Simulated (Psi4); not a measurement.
**B2PLYP/6-31G(d) (density fitting with cc-pvqz-jkfit, density fitting for correlation, spherical functions, sweep point 5) run of O3 (ozone)**

What is the vertical ionisation energy of O3 (ozone) at B2PLYP/6-31G* (density fitting with cc-pvqz-jkfit, density fitting for correlation, spherical functions, sweep point 5)? 

Program for the calculation: Psi4 1.11.

2 further runs of the same task are left out: 2 set aside as unsound or not needed.

### Step 1. Starting point

O3 has 3 atoms, charge 0, and is taken as a singlet. As SMILES, `O=[O+][O-]`. Geometry: relaxed at PBE0-D4/def2-TZVP.

Bond lengths: O1–O2 1.238 Å, O2–O3 1.238 Å. Angles: O1–O2–O3 118.4°.

### Step 2. The energy at B2PLYP/6-31G(d) (density fitting with cc-pvqz-jkfit, density fitting for correlation, spherical functions, sweep point 5)

calc.py

```python
import psi4

psi4.set_memory('1600 MB')
psi4.set_num_threads(1)
psi4.set_output_file('run.log', False)

molecule = psi4.geometry("""
O      1.60381056    -1.01270423     0.77384285
O     -0.43255831    -0.60017702    -0.30122234
O     -1.17125225     1.61288125    -0.47262050
units bohr
symmetry c1
""")

psi4.set_options({
    'puream': True,
    'scf_type': 'df',
    'dft_radial_points': 99,
    'dft_spherical_points': 590,
    'num_frozen_docc': 3,
    'df_basis_scf': 'cc-pvqz-jkfit',
})

e, wfn = psi4.energy('b2plyp/6-31G*', molecule=molecule, return_wfn=True)
print(f'total energy {e:.8f} hartree = {e * 27.211386:.5f} eV')
for k, v in sorted(psi4.core.scalar_variables().items()):
    print(f'{k:45s} {v:18.10f}')
```

Started as:

```bash
python calc.py
```

run.log:

```text
[...]
  Running in c1 symmetry.
[...]
  Nuclear repulsion =   70.641648351295615
[...]
  Multiplicity = 1
[...]
  Nalpha       = 12
  Nbeta        = 12
[...]
    Number of basis functions: 42
[...]
   @DF-RKS iter   1:  -224.87365200517249   -2.12849e-01   1.50627e-02 DIIS/ADIIS
[...]
   @DF-RKS iter   9:  -225.01555620607371   -9.62956e-09   5.85112e-07 DIIS
[...]
    Orbital Energies [Eh]
    ---------------------
    Doubly Occupied:
       1A    -20.065384     2A    -19.866489     3A    -19.866394
       4A     -1.556953     5A     -1.255822     6A     -0.897977
       7A     -0.700993     8A     -0.694786     9A     -0.681128
      10A     -0.433133    11A     -0.417449    12A     -0.413395
[...]
  @DF-RKS Final Energy:  -225.01555620607371
   => Energetics <=
    Nuclear Repulsion Energy =             70.6416483512956148
    One-Electron Energy =                -448.8152525096994623
    Two-Electron Energy =                 165.3873984049581054
    DFT Exchange-Correlation Energy =     -12.2293504526279460
    Empirical Dispersion Energy =           0.0000000000000000
    VV10 Nonlocal Energy =                  0.0000000000000000
    Total Energy =                       -225.0155562060737111
[...]
 Multipole Moments:
 ------------------------------------------------------------------------------------
     Multipole            Electronic (a.u.)      Nuclear  (a.u.)        Total (a.u.)
 ------------------------------------------------------------------------------------
 L = 1.  Multiply by 2.5417464519 to convert [e a0] to [Debye]
 Dipole X            :         -0.1793532            0.0000000           -0.1793532
 Dipole Y            :         -0.2062310           -0.0000000           -0.2062310
 Dipole Z            :          0.0000000            0.0000000            0.0000000
 Magnitude           :                                                    0.2733108
[...]
```

The script printed:

```text
total energy -225.22323287 hartree = -6128.63633 eV
B2PLYP DOUBLE-HYBRID CORRECTION ENERGY             -0.2076766616
B2PLYP TOTAL ENERGY                              -225.2232328677
CURRENT ENERGY                                   -225.2232328677
CURRENT REFERENCE ENERGY                         -225.0155562061
DD SOLVATION ENERGY                                 0.0000000000
DFT FUNCTIONAL TOTAL ENERGY                      -225.0155562061
DFT TOTAL ENERGY                                 -225.2232328677
DFT VV10 ENERGY                                     0.0000000000
DFT XC ENERGY                                     -12.2293504526
DOUBLE-HYBRID CORRECTION ENERGY                    -0.2076766616
GRID ELECTRONS ALPHA                               12.0000000647
GRID ELECTRONS BETA                                12.0000000647
GRID ELECTRONS TOTAL                               24.0000001295
NUCLEAR REPULSION ENERGY                           70.6416483513
ONE-ELECTRON ENERGY                              -448.8152525097
PCM POLARIZATION ENERGY                             0.0000000000
PE ENERGY                                           0.0000000000
SCF ITERATION ENERGY                             -225.0155562061
SCF ITERATIONS                                      9.0000000000
SCF TOTAL ENERGY                                 -225.0155562061
TWO-ELECTRON ENERGY                               165.3873984050
XC GRID RADIAL POINTS                              99.0000000000
XC GRID SPHERICAL POINTS                          590.0000000000
XC GRID TOTAL POINTS                           161837.0000000000
```

Wall time 2.4 s (1 thread of Intel Xeon 6975P-C (Granite Rapids), shared host); peak memory 0.4 GiB.

### Step 3. The doublet cation

run.py

```python
import psi4

psi4.set_memory('1600 MB')
psi4.set_num_threads(1)
psi4.set_output_file('psi4.out', False)

mol = psi4.geometry("""
1 2
O      1.60381056    -1.01270423     0.77384285
O     -0.43255831    -0.60017702    -0.30122234
O     -1.17125225     1.61288125    -0.47262050
units au
symmetry c1
""")

options = {'basis': '6-31G*', 'reference': 'uks', 'puream': True, 'scf_type': 'df', 'dft_radial_points': 99, 'dft_spherical_points': 590, 'num_frozen_docc': 3, 'df_basis_scf': 'cc-pvqz-jkfit', 'maxiter': 150}
psi4.set_options(options)

E = psi4.energy("b2plyp")
print(f'b2plyp energy: {E:.10f} Eh')
for k, v in sorted(psi4.core.scalar_variables().items()):
    print(f'{k:45s} {v:18.10f}')
```

Started as:

```bash
python run.py
```

psi4.out:

```text
[...]
  Running in c1 symmetry.
[...]
  Nuclear repulsion =   70.641648351295615
[...]
  Multiplicity = 2
[...]
  Nalpha       = 12
  Nbeta        = 11
[...]
    Number of basis functions: 42
[...]
   @DF-UKS iter   1:  -224.32696281569628    3.33840e-01   1.74688e-02 ADIIS/DIIS
[...]
   @DF-UKS iter  12:  -224.53601611785902   -8.35195e-09   7.60635e-07 DIIS
[...]
   @S^2 Observed:                7.728222947E-01
[...]
    Orbital Energies [Eh]
    ---------------------
    Alpha Occupied:
       1A    -20.486953     2A    -20.315309     3A    -20.315206
       4A     -1.966345     5A     -1.676055     6A     -1.309880
       7A     -1.105543     8A     -1.088036     9A     -1.080724
      10A     -0.858166    11A     -0.858113    12A     -0.809563
    Alpha Virtual:
      13A     -0.506571    14A     -0.184216    15A     -0.093764
      16A      0.445891    17A      0.509079    18A      0.517734
      19A      0.528877    20A      0.603982    21A      0.624681
      22A      0.662799    23A      0.697135    24A      0.708090
      25A      0.756799    26A      1.090910    27A      1.103864
[...]
  @DF-UKS Final Energy:  -224.53601611785902
   => Energetics <=
    Nuclear Repulsion Energy =             70.6416483512956148
    One-Electron Energy =                -439.2307067460237704
    Two-Electron Energy =                 156.0465218484968659
    DFT Exchange-Correlation Energy =     -11.9934795716277112
    Empirical Dispersion Energy =           0.0000000000000000
    VV10 Nonlocal Energy =                  0.0000000000000000
    Total Energy =                       -224.5360161178590204
[...]
 Multipole Moments:
 ------------------------------------------------------------------------------------
     Multipole            Electronic (a.u.)      Nuclear  (a.u.)        Total (a.u.)
 ------------------------------------------------------------------------------------
 L = 1.  Multiply by 2.5417464519 to convert [e a0] to [Debye]
 Dipole X            :         -0.0565312            0.0000000           -0.0565312
 Dipole Y            :         -0.0646619           -0.0000000           -0.0646619
 Dipole Z            :          0.0000000            0.0000000            0.0000000
 Magnitude           :                                                    0.0858891
[...]
```

On the terminal:

```text
b2plyp energy: -224.7753516797 Eh
B2PLYP DOUBLE-HYBRID CORRECTION ENERGY             -0.2393355619
B2PLYP TOTAL ENERGY                              -224.7753516797
CURRENT ENERGY                                   -224.7753516797
CURRENT REFERENCE ENERGY                         -224.5360161179
DD SOLVATION ENERGY                                 0.0000000000
DFT FUNCTIONAL TOTAL ENERGY                      -224.5360161179
DFT TOTAL ENERGY                                 -224.7753516797
DFT VV10 ENERGY                                     0.0000000000
DFT XC ENERGY                                     -11.9934795716
DOUBLE-HYBRID CORRECTION ENERGY                    -0.2393355619
GRID ELECTRONS ALPHA                               12.0000000550
GRID ELECTRONS BETA                                11.0000000784
GRID ELECTRONS TOTAL                               23.0000001334
NUCLEAR REPULSION ENERGY                           70.6416483513
ONE-ELECTRON ENERGY                              -439.2307067460
PCM POLARIZATION ENERGY                             0.0000000000
PE ENERGY                                           0.0000000000
SCF ITERATION ENERGY                             -224.5360161179
SCF ITERATIONS                                     12.0000000000
SCF TOTAL ENERGY                                 -224.5360161179
TWO-ELECTRON ENERGY                               156.0465218485
XC GRID RADIAL POINTS                              99.0000000000
XC GRID SPHERICAL POINTS                          590.0000000000
XC GRID TOTAL POINTS                           161837.0000000000
```

Wall time 3.9 s (1 thread of Intel Xeon 6975P-C (Granite Rapids), shared host); peak memory 0.4 GiB.

### Step 4. Results

At B2PLYP/6-31G* (density fitting with cc-pvqz-jkfit, density fitting for correlation, spherical functions, sweep point 5), 3 core orbitals frozen:

| quantity | value |
| --- | --- |
| singlet O3: total energy | -225.22323 Eh |
| singlet O3: HOMO energy (SCF part's orbitals) | -11.25 eV |
| singlet O3: LUMO energy (SCF part's orbitals) | -3.11 eV |
| singlet O3: HOMO–LUMO gap (SCF part's orbitals) | 8.14 eV |
| doublet cation: total energy | -224.77535 Eh |
| doublet cation: HOMO energy (SCF part's orbitals) (highest over α and β) | -20.31 eV |
| doublet cation: LUMO energy (SCF part's orbitals) (lowest over α and β) | -14.72 eV |
| doublet cation: ⟨S²⟩ | 0.773 |
| vertical ionisation energy (to the doublet cation) | 12.187 eV |

The vertical ionisation energy comes to 12.19 eV (1176 kJ/mol). −ε(HOMO) before ionisation, 11.25 eV, is 0.94 eV below this ionisation energy.
